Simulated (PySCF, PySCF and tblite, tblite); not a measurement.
# C3H8O2: conformers and averaged spectra

Which conformers does C3H8O2 (`COCOC`) populate, and what do their averaged NMR parameters look like?

Programs: PySCF 2.14.0 with density-fitted response routines of our own, and tblite 0.8.0. All values are computed, except where a source is named. Atoms count from 0 throughout.

## (1) The molecule as given

13 atoms, charge 0, multiplicity 1; geometry from: MMFF94s geometry.

Bonds of the start (Å): C0–H5 1.10, C0–H6 1.09, C0–H7 1.09, C0–O1 1.44, C2–H8 1.10, C2–H9 1.09, C2–O3 1.42, C4–H10 1.10, C4–H11 1.09, C4–H12 1.09, O1–C2 1.40, O3–C4 1.43.

## (2) GFN2-xTB relaxation, conformer 1

Job settings and geometry (Å):

```
{"job": {"xc": "GFN2-xTB", "basis": "xTB", "kind": "relax"}, "charge": 0, "multiplicity": 1}
C      1.744400    -0.260200     0.674400
O      0.642600     0.654700     0.774800
C      0.055600     0.901200    -0.476500
O     -0.627500    -0.224100    -1.018000
C     -1.780300    -0.563700    -0.238800
H      1.391900    -1.231100     0.305000
H      2.167100    -0.392900     1.667000
H      2.516500     0.151600     0.020500
H     -0.652800     1.733800    -0.367500
H      0.806000     1.221300    -1.194200
H     -2.492600     0.268600    -0.242100
H     -1.508400    -0.834700     0.779700
H     -2.266900    -1.424100    -0.702100
```

Run with:

```sh
OMP_NUM_THREADS=1 python ens_run.py task.json out
```

One launch serves the whole session.

What it wrote:

```text
step      E/eV     max force
  0    -506.56872    0.786
  1    -506.59542    0.381
  2    -506.60894    0.362
  3    -506.62230    0.345
  4    -506.63467    0.350
  5    -506.63942    0.161
  6    -506.64074    0.064
  7    -506.64128    0.074
  8    -506.64170    0.074
  9    -506.64201    0.046
 10    -506.64226    0.048
 11    -506.64252    0.047
 12    -506.64283    0.054
 13    -506.64314    0.057
 14    -506.64336    0.043
 15    -506.64349    0.028
 16    -506.64349    0.028
 17    -506.64353    0.021
 18    -506.64362    0.012
 19    -506.64363    0.011
 20    -506.64366    0.009
 21    -506.64367    0.010
 22    -506.64368    0.006
 23    -506.64369    0.007
 24    -506.64369    0.009
 25    -506.64371    0.014
 26    -506.64373    0.017
 27    -506.64375    0.013
 28    -506.64378    0.015
 29    -506.64380    0.014
 30    -506.64383    0.023
 31    -506.64386    0.021
 32    -506.64388    0.012
 33    -506.64390    0.010
 34    -506.64391    0.014
 35    -506.64393    0.019
 36    -506.64396    0.016
 37    -506.64398    0.017
 38    -506.64401    0.016
 39    -506.64404    0.015
 40    -506.64407    0.015
 41    -506.64409    0.010
 42    -506.64410    0.009
 43    -506.64411    0.009
 44    -506.64412    0.010
 45    -506.64412    0.005
 46    -506.64412    0.002
```

Relaxing gained 0.075 eV and moved the atoms by 0.05 Å on average (rms).

GFN2-xTB relaxation, conformer 2:

Job settings and geometry (Å):

```
{"job": {"xc": "GFN2-xTB", "basis": "xTB", "kind": "relax"}, "charge": 0, "multiplicity": 1}
C      2.135500     0.297400    -0.037500
O      1.186300     0.327200    -1.114500
C     -0.082100    -0.143900    -0.692900
O     -0.676000     0.737300     0.256400
C     -1.989500     0.313200     0.617200
H      3.093400     0.615600    -0.428900
H      2.228900    -0.708600     0.363700
H      1.838300     1.000100     0.759400
H     -0.716500    -0.172500    -1.590500
H     -0.012600    -1.158900    -0.290600
H     -2.388100     1.008500     1.352600
H     -1.975900    -0.692500     1.046000
H     -2.646200     0.336500    -0.258300
```

What it wrote:

```text
step      E/eV     max force
  0    -506.41789    1.386
  1    -506.46349    0.506
  2    -506.47302    0.285
  3    -506.48237    0.281
  4    -506.48949    0.298
  5    -506.49351    0.174
  6    -506.49552    0.110
  7    -506.49639    0.064
  8    -506.49678    0.059
  9    -506.49698    0.034
 10    -506.49698    0.034
 11    -506.49705    0.024
 12    -506.49719    0.029
 13    -506.49724    0.028
 14    -506.49734    0.019
 15    -506.49739    0.017
 16    -506.49742    0.017
 17    -506.49745    0.018
 18    -506.49749    0.017
 19    -506.49753    0.017
 20    -506.49759    0.019
 21    -506.49764    0.025
 22    -506.49769    0.026
 23    -506.49773    0.022
 24    -506.49778    0.019
 25    -506.49783    0.019
 26    -506.49787    0.014
 27    -506.49789    0.011
 28    -506.49790    0.009
 29    -506.49793    0.014
 30    -506.49795    0.016
 31    -506.49797    0.013
 32    -506.49799    0.013
 33    -506.49801    0.015
 34    -506.49803    0.014
 35    -506.49805    0.013
 36    -506.49807    0.010
 37    -506.49808    0.007
 38    -506.49808    0.007
 39    -506.49809    0.005
 40    -506.49809    0.004
```

Relaxing gained 0.080 eV and moved the atoms by 0.04 Å on average (rms).

## (3) DFT optimisation, start 1: PBE0-D3(BJ)/def2-SVP

Job settings and geometry (Å):

```
{"job": {"kind": "geom", "xc": "PBE0", "basis": "def2-SVP", "d3": "d3bj", "grid": 1, "maxiter": 40}, "charge": 0, "multiplicity": 1}
C      1.727531    -0.262071     0.668770
O      0.662864     0.663975     0.745819
C      0.046410     0.906293    -0.480860
O     -0.638864    -0.192078    -0.998002
C     -1.770613    -0.560678    -0.236189
H      1.389367    -1.220291     0.263900
H      2.090189    -0.396975     1.685157
H      2.532787     0.127254     0.035368
H     -0.635789     1.751084    -0.299437
H      0.785754     1.174784    -1.251159
H     -2.513820     0.244843    -0.234535
H     -1.494296    -0.790389     0.796943
H     -2.185910    -1.445264    -0.713502
```

What it wrote:

```text
step      E/eV     max force
  0     -7321.23612   0.8196
  1     -7321.25720   0.1565
  2     -7321.25798   0.0159
```

Run time: 6.6 s. Hardware: 1 thread of AMD EPYC 9B45, shared host; peak memory 0.44 GiB.

Gain 0.022 eV; displacement 0.02 Å root mean square.

## (4) DFT optimisation, start 2: PBE0-D3(BJ)/def2-SVP

Job settings and geometry (Å):

```
{"job": {"kind": "geom", "xc": "PBE0", "basis": "def2-SVP", "d3": "d3bj", "grid": 1, "maxiter": 40}, "charge": 0, "multiplicity": 1}
C      2.110960     0.308452    -0.026109
O      1.159257     0.314222    -1.073272
C     -0.082842    -0.147767    -0.698644
O     -0.664028     0.698297     0.262822
C     -1.623463     0.049496     1.053252
H      3.043762     0.654855    -0.464365
H      2.240991    -0.704661     0.372460
H      1.807271     0.977568     0.782051
H     -0.694126    -0.167045    -1.615203
H     -0.022232    -1.180330    -0.285609
H     -2.001101     0.793198     1.751079
H     -1.179889    -0.786306     1.609587
H     -2.448781    -0.334269     0.441339
```

What it wrote:

```text
step      E/eV     max force
  0     -7321.09222   0.8798
  1     -7321.12541   0.2485
  2     -7321.12863   0.1368
  3     -7321.12367   0.4396
  4     -7321.12988   0.2017
  5     -7321.13235   0.0513
  6     -7321.13275   0.0781
  7     -7321.13301   0.0287
  8     -7321.13315   0.0220
```

Run time: 18 s. Hardware: 1 thread of AMD EPYC 9B45, shared host; peak memory 0.44 GiB.

Relaxing gained 0.041 eV and moved the atoms by 0.18 Å on average (rms).

## (5) Shieldings, conformer 1: PBE0/pcSseg-1

Job settings and geometry (Å):

```
{"job": {"xc": "PBE0", "basis": "pcSseg-1", "kind": "nmr", "pop": true}, "charge": 0, "multiplicity": 1}
C      1.714167    -0.254073     0.671637
O      0.658260     0.665101     0.741091
C      0.046468     0.906997    -0.480248
O     -0.629491    -0.190776    -0.992995
C     -1.755945    -0.559856    -0.244441
H      1.383426    -1.232396     0.282234
H      2.107294    -0.387170     1.688556
H      2.530628     0.116651     0.021661
H     -0.643643     1.753932    -0.303548
H      0.790122     1.184309    -1.251427
H     -2.510836     0.250391    -0.223865
H     -1.494047    -0.810544     0.798066
H     -2.200791    -1.442078    -0.724448
```

What it wrote:

```text
coarse grid: 10392 points
cycle   1  E = -269.0832424800  dE =  5.339e-01  |g| = 6.794e-01  |ddm| = 2.893e+00
cycle   2  E = -269.0136951081  dE =  6.955e-02  |g| = 9.342e-01  |ddm| = 1.065e+00
cycle   3  E = -269.1645628685  dE = -1.509e-01  |g| = 5.260e-02  |ddm| = 6.506e-01
cycle   4  E = -269.1650050335  dE = -4.422e-04  |g| = 1.490e-02  |ddm| = 3.171e-02
cycle   5  E = -269.1650493797  dE = -4.435e-05  |g| = 6.079e-03  |ddm| = 1.307e-02
cycle   6  E = -269.1650575589  dE = -8.179e-06  |g| = 5.407e-04  |ddm| = 3.965e-03
final grid: 99016 points
cycle   7  E = -269.2161344243  dE = -2.050e-05  |g| = 1.264e-02  |ddm| = 1.840e-02
cycle   8  E = -269.2161121792  dE =  2.225e-05  |g| = 1.712e-02  |ddm| = 1.456e-02
cycle   9  E = -269.2161627669  dE = -5.059e-05  |g| = 9.841e-04  |ddm| = 8.676e-03
cycle  10  E = -269.2161629847  dE = -2.178e-07  |g| = 8.104e-05  |ddm| = 8.430e-04
cycle  11  E = -269.2161629861  dE = -1.408e-09  |g| = 2.372e-05  |ddm| = 7.872e-05
cycle  12  E = -269.2161629862  dE = -9.493e-11  |g| = 1.190e-05  |ddm| = 2.243e-05
converged SCF energy = -269.2161629862

GIAO shielding tensors (ppm)
atom      isotropic    diamagn.    paramagn.     s11        s22        s33       span
  0 C      130.114     245.168    -115.054     94.018    114.563    181.761     87.744
  1 O      291.842     396.747    -104.905    241.222    306.340    327.965     86.744
  2 C       86.298     243.243    -156.944     60.628     87.542    110.726     50.098
  3 O      291.832     396.731    -104.899    241.431    306.830    327.234     85.803
  4 C      129.932     245.140    -115.208     93.659    114.370    181.767     88.108
  5 H       27.733      30.360      -2.627     23.147     26.796     33.258     10.111
  6 H       27.875      28.542      -0.667     24.134     25.730     33.760      9.626
  7 H       28.524      28.839      -0.315     24.810     26.218     34.544      9.734
  8 H       26.875      29.783      -2.908     22.219     26.849     31.557      9.338
  9 H       26.868      29.772      -2.904     22.188     26.844     31.571      9.382
 10 H       28.519      28.834      -0.316     24.811     26.218     34.526      9.715
 11 H       27.735      30.351      -2.616     23.162     26.769     33.276     10.114
 12 H       27.869      28.529      -0.660     24.131     25.716     33.758      9.627
```

Run time: 5 s. Hardware: 1 thread of AMD EPYC 9B45, shared host; peak memory 0.6 GiB.

In short: HOMO -7.81 eV, LUMO 1.65 eV; dipole 0.28 D.

## (6) Single-point energy, conformer 1: PBE0/def2-TZVP

Changed since step 5:

```diff
@@ -1,2 +1,2 @@
-{"job": {"xc": "PBE0", "basis": "pcSseg-1", "kind": "nmr", "pop": true}, "charge": 0, "multiplicity": 1}
+{"job": {"xc": "PBE0", "basis": "def2-TZVP", "kind": "sp"}, "charge": 0, "multiplicity": 1}
 C      1.714167    -0.254073     0.671637
```

What it wrote:

```text
coarse grid: 10392 points
cycle   1  E = -269.2714108609  dE =  5.242e-01  |g| = 6.997e-01  |ddm| = 2.382e+00
cycle   2  E = -269.1802678822  dE =  9.114e-02  |g| = 1.010e+00  |ddm| = 1.192e+00
cycle   3  E = -269.3572191572  dE = -1.770e-01  |g| = 5.750e-02  |ddm| = 7.721e-01
cycle   4  E = -269.3577308797  dE = -5.117e-04  |g| = 1.874e-02  |ddm| = 3.550e-02
cycle   5  E = -269.3577982405  dE = -6.736e-05  |g| = 7.166e-03  |ddm| = 1.365e-02
cycle   6  E = -269.3578091607  dE = -1.092e-05  |g| = 6.837e-04  |ddm| = 4.251e-03
cycle   7  E = -269.3578092501  dE = -8.936e-08  |g| = 2.396e-04  |ddm| = 6.996e-04
final grid: 99016 points
cycle   8  E = -269.3513215324  dE = -5.538e-05  |g| = 1.247e-02  |ddm| = 4.409e-02
cycle   9  E = -269.3512999665  dE =  2.157e-05  |g| = 1.687e-02  |ddm| = 1.302e-02
cycle  10  E = -269.3513485859  dE = -4.862e-05  |g| = 1.217e-03  |ddm| = 7.942e-03
cycle  11  E = -269.3513488978  dE = -3.119e-07  |g| = 1.703e-04  |ddm| = 1.085e-03
cycle  12  E = -269.3513489043  dE = -6.531e-09  |g| = 3.133e-05  |ddm| = 1.667e-04
cycle  13  E = -269.3513489045  dE = -1.904e-10  |g| = 6.527e-06  |ddm| = 2.507e-05
converged SCF energy = -269.3513489045
```

Run time: 3.9 s. Hardware: 1 thread of AMD EPYC 9B45, shared host; peak memory 0.8 GiB.

In short: HOMO -7.87 eV, LUMO 1.45 eV; dipole 0.25 D.

## (7) Shieldings, conformer 2: PBE0/pcSseg-1

Job settings and geometry (Å):

```
{"job": {"xc": "PBE0", "basis": "pcSseg-1", "kind": "nmr", "pop": false}, "charge": 0, "multiplicity": 1}
C      2.164350     0.345188    -0.096924
O      1.134025     0.329836    -1.047365
C     -0.042232    -0.199974    -0.589184
O     -0.586133     0.616098     0.403409
C     -1.705398     0.066624     1.020095
H      3.061418     0.742584    -0.590389
H      2.386066    -0.675579     0.273053
H      1.914218     0.982254     0.766978
H     -0.724228    -0.269705    -1.459715
H      0.109529    -1.228422    -0.175869
H     -2.048100     0.772116     1.789802
H     -1.479382    -0.903991     1.508090
H     -2.538354    -0.101319     0.307406
```

What it wrote:

```text
coarse grid: 10392 points
cycle   1  E = -269.0741831355  dE =  5.609e-01  |g| = 6.950e-01  |ddm| = 2.882e+00
cycle   2  E = -268.9862890320  dE =  8.789e-02  |g| = 9.948e-01  |ddm| = 1.201e+00
cycle   3  E = -269.1600926534  dE = -1.738e-01  |g| = 5.471e-02  |ddm| = 7.525e-01
cycle   4  E = -269.1605445688  dE = -4.519e-04  |g| = 2.107e-02  |ddm| = 3.696e-02
cycle   5  E = -269.1606339866  dE = -8.942e-05  |g| = 6.805e-03  |ddm| = 1.632e-02
cycle   6  E = -269.1606421839  dE = -8.197e-06  |g| = 1.860e-03  |ddm| = 4.393e-03
final grid: 99016 points
cycle   7  E = -269.2112661959  dE = -2.086e-05  |g| = 1.242e-02  |ddm| = 1.784e-02
cycle   8  E = -269.2112420440  dE =  2.415e-05  |g| = 1.730e-02  |ddm| = 1.471e-02
cycle   9  E = -269.2112929500  dE = -5.091e-05  |g| = 1.056e-03  |ddm| = 9.200e-03
cycle  10  E = -269.2112932074  dE = -2.574e-07  |g| = 1.024e-04  |ddm| = 9.683e-04
cycle  11  E = -269.2112932088  dE = -1.451e-09  |g| = 6.870e-05  |ddm| = 1.120e-04
cycle  12  E = -269.2112932096  dE = -7.688e-10  |g| = 1.832e-05  |ddm| = 4.996e-05
converged SCF energy = -269.2112932096

GIAO shielding tensors (ppm)
atom      isotropic    diamagn.    paramagn.     s11        s22        s33       span
  0 C      127.846     245.335    -117.490     91.847    110.666    181.024     89.177
  1 O      282.601     394.079    -111.478    217.481    301.824    328.497    111.016
  2 C       83.975     243.998    -160.023     57.362     78.798    115.766     58.404
  3 O      296.437     398.990    -102.553    255.512    283.237    350.563     95.051
  4 C      131.443     243.609    -112.167    100.861    110.498    182.970     82.109
  5 H       27.742      27.850      -0.109     24.017     25.669     33.538      9.521
  6 H       28.530      29.324      -0.794     25.345     26.170     34.076      8.731
  7 H       27.569      29.884      -2.315     23.106     26.695     32.905      9.799
  8 H       26.574      29.710      -3.135     22.622     26.568     30.533      7.911
  9 H       27.388      31.442      -4.054     23.781     27.727     30.655      6.873
 10 H       27.651      28.108      -0.458     23.938     25.434     33.579      9.641
 11 H       28.399      29.278      -0.879     24.569     26.417     34.210      9.641
 12 H       28.315      28.515      -0.200     24.525     25.835     34.586     10.061
```

Wall time 4.1 s (1 thread of AMD EPYC 9B45, shared host); peak memory 0.64 GiB.

This run: HOMO -7.49 eV, LUMO 1.50 eV; dipole 1.90 D.

## (8) Single-point energy, conformer 2: PBE0/def2-TZVP

Changed since step 7:

```diff
@@ -1,2 +1,2 @@
-{"job": {"xc": "PBE0", "basis": "pcSseg-1", "kind": "nmr", "pop": false}, "charge": 0, "multiplicity": 1}
+{"job": {"xc": "PBE0", "basis": "def2-TZVP", "kind": "sp"}, "charge": 0, "multiplicity": 1}
 C      2.164350     0.345188    -0.096924
```

What it wrote:

```text
coarse grid: 10392 points
cycle   1  E = -269.2637298643  dE =  5.506e-01  |g| = 7.147e-01  |ddm| = 2.386e+00
cycle   2  E = -269.1509930150  dE =  1.127e-01  |g| = 1.074e+00  |ddm| = 1.319e+00
cycle   3  E = -269.3537972552  dE = -2.028e-01  |g| = 6.055e-02  |ddm| = 8.803e-01
cycle   4  E = -269.3543251776  dE = -5.279e-04  |g| = 2.664e-02  |ddm| = 4.107e-02
cycle   5  E = -269.3544646020  dE = -1.394e-04  |g| = 7.962e-03  |ddm| = 1.772e-02
cycle   6  E = -269.3544753066  dE = -1.070e-05  |g| = 2.318e-03  |ddm| = 4.853e-03
cycle   7  E = -269.3544762085  dE = -9.018e-07  |g| = 5.178e-04  |ddm| = 1.672e-03
final grid: 99016 points
cycle   8  E = -269.3476360538  dE = -5.545e-05  |g| = 1.221e-02  |ddm| = 4.751e-02
cycle   9  E = -269.3476139114  dE =  2.214e-05  |g| = 1.677e-02  |ddm| = 1.295e-02
cycle  10  E = -269.3476618861  dE = -4.797e-05  |g| = 1.340e-03  |ddm| = 8.131e-03
cycle  11  E = -269.3476622756  dE = -3.895e-07  |g| = 1.615e-04  |ddm| = 1.222e-03
cycle  12  E = -269.3476622814  dE = -5.805e-09  |g| = 3.827e-05  |ddm| = 1.698e-04
cycle  13  E = -269.3476622817  dE = -3.095e-10  |g| = 6.220e-06  |ddm| = 4.310e-05
converged SCF energy = -269.3476622817
```

Run time: 3.9 s. Hardware: 1 thread of AMD EPYC 9B45, shared host; peak memory 0.82 GiB.

In short: HOMO -7.55 eV, LUMO 1.30 eV; dipole 1.70 D.

## (9) Averages: properties at PBE0/pcSseg-1

Job settings and geometry (Å):

```
{"job": {"study": "conf", "smiles": "COCOC", "search": {"seed": 8399, "n_embed": 90, "ff_keep": 18, "window": 4.0, "nmax": 5, "temps": [180, 230, 298.15, 330, 400], "t_ref": 298.15, "order": 0.001, "geom": true}, "level": {"nmr": {"xc": "PBE0", "basis": "pcSseg-1"}, "sp": {"xc": "PBE0", "basis": "def2-TZVP"}}, "kind": "conf"}, "charge": 0, "multiplicity": 1}
C      1.714167    -0.254073     0.671637
O      0.658260     0.665101     0.741091
C      0.046468     0.906997    -0.480248
O     -0.629491    -0.190776    -0.992995
C     -1.755945    -0.559856    -0.244441
H      1.383426    -1.232396     0.282234
H      2.107294    -0.387170     1.688556
H      2.530628     0.116651     0.021661
H     -0.643643     1.753932    -0.303548
H      0.790122     1.184309    -1.251427
H     -2.510836     0.250391    -0.223865
H     -1.494047    -0.810544     0.798066
H     -2.200791    -1.442078    -0.724448
```

What it wrote:

```text
conformer  sym    E(xTB)   E(DFT)   G(298.15 K)  weight  dipole/D
    1     C2      0.000    0.000    0.000   0.9545    0.250
    2     C1      3.588    2.483    1.803   0.0455    1.696

mean shielding (ppm) by class
class atoms           180 K      230 K   298.15 K      330 K      400 K
  0 C  0,4          130.021    130.017    130.006    129.999    129.982
  1 O  1,3          291.828    291.801    291.732    291.689    291.584
  2 C  2             86.289     86.263     86.193      86.15     86.044
  3 H  5,6,7         28.042     28.042     28.042     28.042     28.041
  4 H  8,9           26.872     26.873     26.876     26.878     26.883
```

The search (ETKDG and KDG, MMFF94s, GFN2-xTB) embedded 90 structures, kept 3 distinct ones after the force field and 2 after xTB; 2 were carried on (window 4.0 kcal/mol at the search's own energies). Energies: PBE0/def2-TZVP with D3(BJ).

Conformer by conformer (298 K):

```csv
no.,group,mirror pair,ΔE xTB,ΔE DFT,ΔG,weight (%),μ (D),C0–O1–C2–O3 (°),O1–C2–O3–C4 (°),"A, B, C (GHz)"
1,C2,yes,0.00,0.00,0.00,95.4,0.25,67,67,"10.44, 3.31, 3.10"
2,C1,yes,3.59,2.48,1.80,4.6,1.70,66,-173,"14.27, 2.85, 2.61"
```

Energies in kcal/mol. ΔG holds xTB vibrations and rotation, symmetry numbers and mirror pairs.

Weights (%) by temperature:

```csv
no.,180 K,230 K,298 K,330 K,400 K
1,99.6,98.5,95.4,93.6,89.1
2,0.4,1.5,4.6,6.4,10.9
```

How the weights hang on the way they are made:

```csv
scheme,1,2,mean μ (D)
DFT free energy,95,5,0.32
"DFT energy, symmetry counted",97,3,0.29
DFT energy alone,99,1,0.27
"xTB energy, symmetry counted",100,0,0.26
xTB free energy,99,1,0.26
lowest conformer only,100,0,0.25
equal weights,50,50,0.97
conformers found from three starts alone,0,100,1.70
```

Shifts against references run at the same level ($^{13}$C TMS 184.4, $^{1}$H TMS 31.27, $^{17}$O H2O 334.6 ppm of shielding), by class of atoms, at 298 K:

```csv
atoms,environment,no. 1,no. 2,average
C2,sp3 carbon bearing two oxygens,98.1,100.4,98.2
"C0, C4",methyl carbon bonded to O,54.4,54.8,54.4
"H8, H9",hydrogen on an sp3 carbon bearing two oxygens,4.40,4.29,4.39
"H5, H6, H7 and 3 more",hydrogen on a methyl carbon bonded to O,3.22,3.23,3.22
"O1, O3",ether oxygen,42.7,45.0,42.8
```

Effective distances for nuclear Overhauser effects, ⟨r⁻⁶⟩^(−1/6) over all pairs of two classes (Å): H5···H8 2.98.

[end of part 1 of 4]
